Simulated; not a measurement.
Zero-point energy: HF/6-31G* against CCSD(T) for 8 period-3 main-group species (kcal/mol; each level at its own relaxed geometries; where no basis is named, def2-TZVP; correlated levels with the program's default frozen cores; DFT functionals carry a dispersion term only where D3 is named; B3LYP without a tag has the VWN-RPA local term).

```
species                               quantity  HF/6-31G*
------------------  --------------------------  ---------
[AlHCl]+, singlet   harmonic zero-point energy       5.30
[H3Si]+, singlet    harmonic zero-point energy      15.12
BH2Cl, singlet      harmonic zero-point energy      14.09
SiH4, singlet       harmonic zero-point energy      21.01
AlH3, singlet       harmonic zero-point energy      12.21
[SH2F]+, singlet    harmonic zero-point energy      14.96
disulfane, singlet  harmonic zero-point energy      12.68
PH3, singlet        harmonic zero-point energy      16.43
```

Task: In which direction, and by how much, should these HF/6-31G* values differ from CCSD(T)?

Result: Over these rows HF/6-31G* lies above CCSD(T) in 8 and below it in 0. Mean signed difference +0.96 kcal/mol (median +1.08), mean absolute 0.96 kcal/mol. Range: +0.28 ([AlHCl]+, singlet) to +1.53 ([SH2F]+, singlet); the mean absolute value is 7.4 % of the mean CCSD(T) value. Mean absolute difference of the other levels: B3LYP/6-31G* 0.07. Closest to frozen-core CCSD(T)/def2-TZVP on these rows: B3LYP/6-31G* (levels within 20 % of the best count alike).

| species | quantity | HF/6-31G* | B3LYP/6-31G* | CCSD(T) | HF/6-31G* − CCSD(T) |
|---|---|---|---|---|---|
| [AlHCl]+, singlet | harmonic zero-point energy | 5.30 | 4.94 | 5.02 | +0.28 |
| [H3Si]+, singlet | harmonic zero-point energy | 15.12 | 14.02 | 14.05 | +1.07 |
| BH2Cl, singlet | harmonic zero-point energy | 14.09 | 13.42 | 13.36 | +0.74 |
| SiH4, singlet | harmonic zero-point energy | 21.01 | 19.66 | 19.77 | +1.24 |
| AlH3, singlet | harmonic zero-point energy | 12.21 | 11.59 | 11.73 | +0.48 |
| [SH2F]+, singlet | harmonic zero-point energy | 14.96 | 13.38 | 13.43 | +1.53 |
| disulfane, singlet | harmonic zero-point energy | 12.68 | 11.46 | 11.59 | +1.09 |
| PH3, singlet | harmonic zero-point energy | 16.43 | 15.21 | 15.21 | +1.22 |

CCSD(T) is a level with limits of its own, so these are differences from it and not errors. How the rows were picked: each rests on the lowest structure that CCSD(T) found for a species, here main-group singlets alone, and only if it has the bonds drawn (isomer and cluster sets apart). 21 such values of this class stand on points that pass the checks (modes over 15 cm⁻¹, clear bonding, no singlet with degenerate open orbitals and, where defined, T1 under 0.022 for singlets or 0.03 for open shells and <S²> within 0.1 of the pure value); d metals and atoms beyond krypton are not taken. For 16 of them HF/6-31G* reaches like points (same bonds, angles within 12°, torsions within 30°, angle sums at three-coordinate atoms within 8°) that pass too; the other 5 are left out, so the spread may be understated. These 8, one a species, are a random draw from those not tabulated elsewhere. Differences are taken before rounding.
